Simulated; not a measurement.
C4H7NO can be A, `C#CCNCO`, or B, `C=C(C=N)OC`.

Computed with an electronic-structure code on PBE0-D4/def2-TZVP structures; ΔE is electronic, products minus reactants. CCSD(T)/CBS is the MP2 limit (def2-TZVPP, def2-QZVPP) plus CCSD(T) − MP2 in def2-TZVPP, frozen cores. DFT in def2-TZVPP. B3LYP here is the variant with VWN-RPA as its local correlation; programs differ in this. One conformer a species, not always the lowest.

A:

```xyz
13

C    -0.8745   -1.9933   -1.5954
C    -0.0972   -1.5126   -0.8165
C     0.8372   -0.8746    0.1135
N     0.7730    0.5740    0.1558
C    -0.4966    1.1012    0.5997
O    -0.3889    2.4733    0.8395
H    -1.5622   -2.4270   -2.2823
H     0.6532   -1.2583    1.1228
H     1.8574   -1.1705   -0.1466
H     0.9965    0.9588   -0.7553
H    -1.3062    0.9899   -0.1325
H    -0.7801    0.5414    1.5037
H     0.3886    2.5977    1.3938
```

B:

Z-matrix (Å, degrees):
```
C
O 1 1.419
H 1 1.089 2 106.7
H 1 1.095 2 110.7 3 -119.0
H 1 1.095 2 111.5 3 119.4
C 2 1.366 1 113.9 3 -175.2
C 6 1.472 2 115.9 1 88.1
C 6 1.330 2 121.8 1 -94.7
N 7 1.265 6 125.9 2 4.5
H 7 1.093 6 115.4 2 -176.2
H 8 1.083 6 120.1 2 -177.5
H 8 1.083 6 121.3 2 1.3
H 9 1.024 7 109.3 6 0.6
```

Problem. Which is lower in electronic energy at CCSD(T)/CBS, and by how much? (Best estimate.)

Solution. Computed: B, by 14.6 kcal/mol.

Problem. Give E(B) − E(A) in kcal/mol with B3LYP, CCSD(T)/def2-TZVPP, B2PLYP, HF/def2-TZVPP, CCSD/def2-TZVPP, ωB97M-V, MP2/def2-TZVPP. (An estimate is asked.)

Solution. The calculation gave: B3LYP -18.1, CCSD(T)/def2-TZVPP -15.9, B2PLYP -16.1, HF/def2-TZVPP -15.9, CCSD/def2-TZVPP -14.9, ωB97M-V -15.8, MP2/def2-TZVPP -12.6. None reverses the order clearly.

Largest T1 diagnostic: 0.012.

The D4 term adds −0.9 kcal/mol with B3LYP and −0.4 kcal/mol with PBE0; it sums over pairs of atoms, weighted by their polarisabilities, and B3LYP, whose exchange is more repulsive, gets the larger term. From PBE to PBE0 (25 % exact exchange), in def2-TZVPP and without D4, E(B) − E(A) moves by +1.5 kcal/mol.

Wall times of runs on species here (13 atoms): PBE0-D4/def2-TZVPP single point (2 runs), 2.7 to 3.3 s each; B97M-V/def2-TZVPP single point, 11 s; wB97M-V/def2-TZVPP single point (2 runs), 10 to 14 s each; PBE0-D4/def2-TZVP relaxation (2 runs), 26 to 50 s each; PBE0-D4/def2-TZVP vibrational analysis, 3.8 min; CCSD(T)/def2-TZVPP single point (2 runs), 4.4 to 6.1 min each. They ran on 4 threads of Arm Neoverse V1 or Arm Neoverse V2. The hosts were shared, so the times are rough. The program was a development build.
